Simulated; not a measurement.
# RPA@wB97/MINI run of C2F2 (SMILES FC#CF)

Aim: the energy change on altering one bond length of C2F2 at RPA@wB97/MINI, from 2 runs. 

The calculation is run with an electronic-structure code.

**1. The structure to begin with**

C2F2 has 4 atoms, charge 0, and is taken as a singlet. SMILES: `FC#CF`. Geometry: relaxed at PBE0-D4/def2-TZVP.

Bond lengths: F1–C2 1.277 Å, C2–C3 1.184 Å, C3–F4 1.277 Å. Angles: F1–C2–C3 180.0°, C2–C3–F4 180.0°.

**2. The energy at RPA@wB97/MINI**

input.yaml reads:

```yaml
crystal:
  periodic: [false, false, false]
  atoms:
    - {symbol: F, position_ang: [-0.136400, 0.128000, 1.852800]}
    - {symbol: C, position_ang: [-0.033700, 0.030200, 0.583200]}
    - {symbol: C, position_ang: [0.061400, -0.060400, -0.593400]}
    - {symbol: F, position_ang: [0.164100, -0.158200, -1.863000]}
basis:
  gaussian:
    orbitals: MINI.json
total_charge: 0
hamiltonian:
  xc: {name: wB97}
  pseudopotentials: {relativity: none}
correlation:
  method: rpa
  frozen_orbitals: {C: 1, F: 1}
accuracy: high
output: {orbitals: {seedname: orbitals}}
```

The basis set MINI is read from a file made from the Basis Set Exchange's data (not shown).

Run with:

```console
$ dft run input.yaml --threads 1 --pin off --max-ram 2610MiB --events-out events.jsonl --progress --plain --runs-dir runs
```

Standard output:

```text
Warning: RAYON_NUM_THREADS=1 ignored (pool sized by the plan → 1); use --threads N
Functional definition: wB97
  name "wB97"
  parameter omega = 0.4/bohr
  parameter cx1 = 1.13116
  parameter cx2 = -2.74915
  parameter cx3 = 12.0900
  parameter cx4 = -5.71642
  parameter css1 = -2.55352
  parameter css2 = 11.8926
  parameter css3 = -26.9452
  parameter css4 = 17.0927
  parameter cos1 = 3.99051
  parameter cos2 = -17.0066
  parameter cos3 = 1.07292
  parameter cos4 = 8.88211
  exchange = spin_sum(e_x_unif_sr(omega)*poly(b97_u_x, 1, cx1, cx2, cx3, cx4)) + exact_x_lr(omega)
  correlation = spin_sum(e_c_pw_same_spin*poly(b97_u_same, 1, css1, css2, css3, css4))
      + integral(e_c_pw_opposite_spin*poly(b97_u_opposite, 1, cos1, cos2, cos3, cos4))
351 factors; integrals over basis functions are off by at most 3.0e-8 eV
201 factors; integrals over basis functions are off by at most 7.9e-10 eV
mean field evaluation 1: about -7449.0524 eV, gradient 1.5e1 eV
mean field evaluation 2: about -7449.0054 eV, gradient 1.5e1 eV
mean field evaluation 4: about -7449.9065 eV, gradient 1.5e0 eV
mean field evaluation 8: about -7449.9136 eV, gradient 1.5e-3 eV
mean field evaluation 16: about -7449.9136 eV, gradient 6.9e-8 eV
mean field -7449.91356135 eV, -273.7792736467 hartree, gradient 3.0e-8 eV, S^2 0.000000; 0 other end points of the search recorded, 0 dependent functions left out
4 core orbitals not correlated: weight in the atoms' cores, before any rotation towards them, 1.000 or more for the frozen orbitals, at most 0.000 for the correlated occupied ones
reference -7416.85544408 eV, -272.5644102449 hartree; 11, 11 occupied and 5, 5 virtual orbitals, 351 factors
Total energy: -7421.93286151 eV, -272.7510018935 hartree
```

Wall time 6.3 s (1 thread of Arm Neoverse V1, shared host); peak memory 0.22 GiB.

**3. The distorted shape**

input.yaml: that of step 2 with these lines changed.

```diff
@@ -3,3 +3,3 @@
   atoms:
-    - {symbol: F, position_ang: [-0.136400, 0.128000, 1.852800]}
+    - {symbol: F, position_ang: [-0.156940, 0.147560, 2.106725]}
     - {symbol: C, position_ang: [-0.033700, 0.030200, 0.583200]}
```

The basis set MINI is read from a file made from the Basis Set Exchange's data (not shown).

Run with:

```console
$ dft run input.yaml --threads 1 --pin off --max-ram 2610MiB --events-out events.jsonl --progress --plain --runs-dir runs
```

Standard output, cut to the lines that bear on the results:

```text
Warning: RAYON_NUM_THREADS=1 ignored (pool sized by the plan → 1); use --threads N
[... 2 set-up lines as earlier in the session ...]
[...]
      + integral(e_c_pw_opposite_spin*poly(b97_u_opposite, 1, cos1, cos2, cos3, cos4))
351 factors; integrals over basis functions are off by at most 5.8e-8 eV
203 factors; integrals over basis functions are off by at most 8.5e-10 eV
[...]
mean field -7449.99547192 eV, -273.7822838048 hartree, gradient 2.1e-8 eV, S^2 0.000000; 0 other end points of the search recorded, 0 dependent functions left out
4 core orbitals not correlated: weight in the atoms' cores, before any rotation towards them, 1.000 or more for the frozen orbitals, at most 0.000 for the correlated occupied ones
reference -7416.86917568 eV, -272.5649148717 hartree; 11, 11 occupied and 5, 5 virtual orbitals, 351 factors
Total energy: -7422.19947031 eV, -272.7607995865 hartree
```

Run time: 6.6 s. Hardware: 1 thread of Arm Neoverse V1, shared host; peak memory 0.22 GiB.

**4. Outcome**

At RPA@wB97/MINI, 4 core orbitals frozen:

```
                                                         quantity          value
                                        first shape: total energy  -272.75100 Eh
               first shape: HOMO energy (wB97 Kohn–Sham orbitals)      -12.47 eV
               first shape: LUMO energy (wB97 Kohn–Sham orbitals)        2.96 eV
             first shape: HOMO–LUMO gap (wB97 Kohn–Sham orbitals)       15.43 eV
                    first shape: RPA correlation energy (valence)     -186.6 mEh
                                    distorted shape: total energy  -272.76080 Eh
           distorted shape: HOMO energy (wB97 Kohn–Sham orbitals)      -12.92 eV
           distorted shape: LUMO energy (wB97 Kohn–Sham orbitals)        0.02 eV
         distorted shape: HOMO–LUMO gap (wB97 Kohn–Sham orbitals)       12.94 eV
                distorted shape: RPA correlation energy (valence)     -195.9 mEh
energy change with the F1–C2 bond stretched from 1.277 to 1.533 Å      -0.267 eV
```

**Reading.** With the F1–C2 bond stretched from 1.277 to 1.533 Å the energy falls by 0.27 eV (25.7 kJ/mol). The first shape isn't relaxed at this level, so the change isn't measured from a minimum. The minimal basis adds a large error of its own.
